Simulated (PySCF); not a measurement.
Run record: geometry optimisation, `C(=C/C)/C(F)F`.

Method: PBE0-D3(BJ)/def2-SVP geometry optimisation, gas phase (PySCF 2.14.0). Start geometry: GFN2-xTB. The input is one job of a driver script: a line of settings, then coordinates in Å.

Command:
```bash
OMP_NUM_THREADS=1 python probes_run.py task.json out
```

Input:
```
{"job": {"xc": "PBE0", "basis": "def2-SVP", "d3": "d3bj", "grid": 1, "shake": 0.01, "kind": "geom"}, "charge": 0, "multiplicity": 1}
C      1.579820    -0.379040    -0.112280
C      0.601950     0.732240    -0.466890
C     -0.712390     0.754460    -0.220450
C     -1.401670    -0.337310     0.487430
F     -1.469080    -1.494130    -0.255210
F     -2.732900     0.016490     0.682940
H      1.104220    -1.132920     0.481940
H      1.952670    -0.800970    -1.037730
H      2.410900     0.061630     0.441840
H      1.040330     1.574550    -0.978900
H     -1.325080     1.576930    -0.515720
H     -1.009080    -0.600200     1.484000
```

Output:
```
step   0  E = -355.05457066  max force = 0.045522
step   1  E = -355.05894849  max force = 0.008688
step   2  E = -355.05868244  max force = 0.006608
step   3  E = -355.05930018  max force = 0.002447
step   4  E = -355.05935549  max force = 0.000827
step   5  E = -355.05936523  max force = 0.001294
step   6  E = -355.05938070  max force = 0.000628
step   7  E = -355.05939694  max force = 0.000704
step   8  E = -355.05896361  max force = 0.008324
step   9  E = -355.05935225  max force = 0.003993
step  10  E = -355.05944933  max force = 0.001436
step  11  E = -355.05946431  max force = 0.001109
step  12  E = -355.05947535  max force = 0.000139
optimisation converged
```

Energies in Eh; «max force» is the largest Cartesian gradient component in Eh/bohr.

Problem. How much energy does the optimisation release, in kcal/mol?

Solution. E(step 0) − E(last step) = 0.004905 Eh, which is 3.1 kcal/mol.

Main results: final energy -355.05948 Eh after 12 steps; dipole 2.41 D.

Problem. Where do the atoms end?

Solution. 0.132 Å rms from the input after alignment:
```
atom  x, y, z in Å
C1     1.6001   -0.2441    0.0219
C2     0.5930    0.7796   -0.3816
C3    -0.7349    0.6970   -0.2589
C4    -1.4749   -0.4593    0.3405
F5    -1.1281   -1.6345   -0.2466
F6    -2.8038   -0.2884    0.1620
H7     1.1500   -1.1315    0.4841
H8     2.1722   -0.5827   -0.8577
H9     2.3336    0.1907    0.7206
H10    0.9954    1.6950   -0.8315
H11   -1.3726    1.5228   -0.5873
H12   -1.2943   -0.5735    1.4260
```

Problem. How long does this job take on one thread, Arm Neoverse N1 (aarch64), no GPU, shared host? And the peak memory of the process?

Solution. About 80 s, with 0.47 GiB resident at the peak, the Python interpreter and its libraries included.
Labels such as C1 count atoms from 1, the log's own numbers from 0.
